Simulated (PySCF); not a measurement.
Gas-phase reaction: Al(OH)₃ + 2 HCHO (formaldehyde) ⇌ Al(CH₃)₂OH + 2 O₂

Method: PySCF energies plus ideal-gas RRHO corrections (1 bar). † marks an energy on the PBE0/def2-TZVP geometry and frequencies; other levels use their own. MP2 freezes the core. 6-31G* has spherical d functions here. Open shells (unrestricted): O₂ (multiplicity 3); the rest are closed-shell singlets. B3LYP is the form with VWN-RPA correlation. Methyl groups turn as free rotors in Al(CH₃)₂OH. Al(OH)₃, Al(CH₃)₂OH: computed as isolated molecules; such fragments, hydroxides, amides, oligomers or adducts are transient or little studied in the gas. MP2 isn't extrapolated to the basis-set limit; its ΔH°(298 K) is 781.8 kJ in def2-SVP and 849.6 kJ in def2-TZVPP. The harmonic model lacks anharmonicity and excited electronic states, which grow with temperature; levels with a mode under 35 cm⁻¹ are left out.

ΔH° and ΔS° at 298 K: B3LYP/6-31G* 696 kJ, 12 J/K; B3LYP/def2-TZVP† 767 kJ, 14 J/K; BLYP/def2-TZVP† 751 kJ, 14 J/K; MP2/def2-SVP† 782 kJ, 14 J/K.

Task: With the heat capacities included, give log10 K (1 bar) at 500, 800, 1000, 1800, 2000 K from B3LYP/6-31G*, B3LYP/def2-TZVP†, BLYP/def2-TZVP†, MP2/def2-SVP†.

Result: 
```tsv
T (K)	B3LYP/6-31G*	B3LYP/def2-TZVP†	BLYP/def2-TZVP†	MP2/def2-SVP†
500	-72.0	-79.4	-77.7	-81.0
800	-44.8	-49.4	-48.3	-50.3
1000	-35.7	-39.4	-38.5	-40.1
1800	-19.6	-21.5	-21.1	-22.0
2000	-17.6	-19.3	-18.9	-19.7
```
